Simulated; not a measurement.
# Nudged elastic band run: C2H4FNO

Input file:

```yaml
crystal:
  periodic: [false, false, false]
  atoms:
    - { symbol: O, position_ang: [-1.0891, -0.427018, 1.621444] }
    - { symbol: C, position_ang: [-0.314574, 0.452324, 1.267309] }
    - { symbol: "N", position_ang: [0.302624, 0.469032, 0.051292] }
    - { symbol: C, position_ang: [0.07411, -0.585546, -0.919482] }
    - { symbol: F, position_ang: [0.826906, -0.300584, -2.031669] }
    - { symbol: H, position_ang: [-0.03134, 1.337467, 1.906216] }
    - { symbol: H, position_ang: [0.947811, 1.216441, -0.21463] }
    - { symbol: H, position_ang: [-1.004333, -0.63499, -1.196001] }
    - { symbol: H, position_ang: [0.376497, -1.573427, -0.501579] }
basis:
  gaussian: { orbitals: def2-SVP }
hamiltonian:
  xc: pbe
  dispersion: d4
neb:
  order_check: false
  images: 7
  f_tol: 0.05
  max_iterations: 60
  initial_path: idpp
  final_atoms:
    - { symbol: O, position_ang: [-1.59073972, 0.1509502, 1.22486628] }
    - { symbol: C, position_ang: [-0.46264333, 0.60115527, 1.14350793] }
    - { symbol: "N", position_ang: [0.47477023, 0.22957066, 0.19818871] }
    - { symbol: C, position_ang: [0.16435668, -0.64138188, -0.8891343] }
    - { symbol: F, position_ang: [-0.10722675, 0.06063043, -2.05639536] }
    - { symbol: H, position_ang: [-0.0450548, 1.36471967, 1.86063983] }
    - { symbol: H, position_ang: [1.36895863, 0.72535047, 0.19321564] }
    - { symbol: H, position_ang: [-0.73618252, -1.21993938, -0.59800127] }
    - { symbol: H, position_ang: [1.02236258, -1.31735644, -1.09398746] }
```

Run as:

```bash
$ dft run input.yaml --threads 1 --pin off --max-ram 2048MiB --backend cpu --events-out ev --progress --plain --runs-dir out
```

Output, in part (warnings, iteration lines, the closing report on the highest movable image, with atoms numbered from 0):

```
NEB end point (image 0): max|allowed force component| = 7.923e-3 eV/Å (the criterion of neb.relax_end_points is 1.000e-2)
NEB end point (image 8): max|allowed force component| = 7.604e-3 eV/Å (the criterion of neb.relax_end_points is 1.000e-2)
NEB iter   1: max|band force component| = 8.552e-1 eV/Å  barrier→ = 0.0160 eV  barrier← = 0.2136 eV  Δτ_max = 0.0592 Å  (260 SCF iters)
NEB iter   2: max|band force component| = 4.629e-1 eV/Å  barrier→ = -0.0047 eV  barrier← = 0.1929 eV  CI = image 1  Δτ_max = 0.0558 Å  (215 SCF iters)
NEB iter   3: max|band force component| = 1.640e-1 eV/Å  barrier→ = -0.0016 eV  barrier← = 0.1960 eV  CI = image 1  Δτ_max = 0.0353 Å  (212 SCF iters)
NEB iter   4: max|band force component| = 3.213e-1 eV/Å  barrier→ = 0.0022 eV  barrier← = 0.1997 eV  CI = image 1  Δτ_max = 0.0177 Å  (212 SCF iters)
NEB iter   5: max|band force component| = 1.294e-1 eV/Å  barrier→ = -0.0003 eV  barrier← = 0.1973 eV  CI = image 1  Δτ_max = 0.0179 Å  (217 SCF iters)
NEB iter   6: max|band force component| = 7.271e-2 eV/Å  barrier→ = -0.0001 eV  barrier← = 0.1975 eV  CI = image 1  Δτ_max = 0.0082 Å  (214 SCF iters)
NEB iter   7: max|band force component| = 4.469e-2 eV/Å  barrier→ = 0.0000 eV  barrier← = 0.1976 eV  CI = image 1  Δτ_max = 0.0000 Å  (430 SCF iters)
Total energy: -8377.67529134 eV, -307.8738883646 hartree
Atom 0 at    -1.136105    -0.385965     1.598035 Å, force    -0.002441    -0.004209     0.003627 eV/Å
Atom 1 at    -0.340716     0.477205     1.250844 Å, force    -0.002777     0.009363     0.001813 eV/Å
Atom 2 at     0.305658     0.467913     0.050023 Å, force     0.004644    -0.008266    -0.007606 eV/Å
Atom 3 at     0.089431    -0.600899    -0.907975 Å, force    -0.006762    -0.000609     0.003131 eV/Å
Atom 4 at     0.865544    -0.338897    -2.009376 Å, force     0.005863     0.002510    -0.006844 eV/Å
Atom 5 at    -0.060795     1.367727     1.883862 Å, force     0.001824     0.000909    -0.003393 eV/Å
Atom 6 at     0.972556     1.198271    -0.209539 Å, force    -0.000040     0.004108     0.008537 eV/Å
Atom 7 at    -0.983772    -0.647606    -1.204214 Å, force    -0.002312    -0.000700     0.002625 eV/Å
Atom 8 at     0.376800    -1.584051    -0.468759 Å, force     0.002001    -0.003107    -0.001892 eV/Å
Dipole moment:     0.335992     0.310213    -0.203315 e Å
```

The run converged. The top lies less than 8 meV above the higher end, about what the thresholds resolve: that end is a shoulder or a very shallow well. A vibrational analysis at the climbing image gives one clearly imaginary mode, 132i cm⁻¹: a first-order saddle point.

Final band (atoms are numbered from 1 in the order of the input):

| image | path coordinate (Å) | energy (eV) | dihedral C2–N3–C4–F5 (°) |
| --- | --- | --- | --- |
| 0 | 0.00 | 0.000 | -180 |
| 1 | 0.02 | 0.000 | 180 |
| 2 | 0.31 | -0.011 | 170 |
| 3 | 0.61 | -0.038 | 159 |
| 4 | 0.91 | -0.077 | 147 |
| 5 | 1.20 | -0.121 | 135 |
| 6 | 1.50 | -0.160 | 122 |
| 7 | 1.80 | -0.188 | 110 |
| 8 | 2.09 | -0.198 | 98 |

Run time: 68 s on 1 thread of Intel(R) Xeon(R) 6975P-C (Granite Rapids), with other jobs on the host, peak memory 0.13 GiB.
